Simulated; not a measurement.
A geometry optimisation was started from the structure below. [hydrogen cyanide]+ (intended: bonds C1–N2, C1–H3), positions of C1 and N2 exchanged.

```xyz
3

C      1.1110     0.0167     0.0000
N     -0.0263    -0.0004     0.0000
H     -1.0846    -0.0163     0.0000
```
Charge +1, spin multiplicity 2.

Where does a relaxation with PBE-D3(BJ)/def2-TZVP, unrestricted take it?

After 4 energy evaluations the energy has fallen by 0.42 kcal/mol and it keeps the bonding that the shown geometry already has, which is not the intended one. The end point (C∞v): minimum.

Final geometry:
```xyz
3

C      1.1036     0.0166     0.0000
N     -0.0376    -0.0006     0.0000
H     -1.0660    -0.0160     0.0000
```

The intended structure (bonds C1–N2, C1–H3) lies 20.7 kcal/mol higher at this level. At the end point <S²> = 0.77. Bonds are judged by distance (1.2 times the sum of covalent radii, 1.32 for bridging hydrogen, 1.5 where pieces are held stiffly; atoms across a flat four-ring of two O, N, S or halogen bridges, and doubly bridged s-block atoms, are not joined).
